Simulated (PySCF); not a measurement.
Computed at M06-2X/def2-TZVP // PBE0-D3(BJ)/def2-SVP with PySCF (density fitting, grid level 3). Enthalpies at 298.15 K use unscaled GFN2-xTB harmonic frequencies. These were taken at the GFN2-xTB minima.

Rank by C–H bond dissociation enthalpy (kJ/mol), weakest such bond computed, lowest first.
A. chlorobenzene, `Clc1ccccc1` (C6H5Cl)
B. `FCC(F)CF` (C3H5F3)
C. 3-chloro-1-butyne, `C#C[C@H](C)Cl` (C4H5Cl)
D. `C[CH2][Al]([Cl])[CH2]C` (C4H10AlCl)
E. `C=C[C@H]1C=N1` (C4H5N)

C (355), D (381), E (392), B (406), A (466).

Sites or products: 1,2,3-trifluoropropane: `FC[C](F)CF` + H•; chlorobenzene: `Clc1c[c]ccc1` + H•; 3-chloro-1-butyne: `C#C[C](C)Cl` + H•; `C[CH2][Al]([Cl])[CH2]C` (C4H10AlCl): `C[CH][Al]([Cl])[CH2]C` + H•; `C=C[C@H]1C=N1` (C4H5N): `C=C[C]1C=N1` + H•.

Run times: 5 timed runs behind this (inputs of 10 to 16 atoms) needed 4.5 to 15 min of wall time each (median 9.2 min), on one thread of various Arm Neoverse and Intel Xeon processors. The hosts were shared with other jobs, which can slow a run.
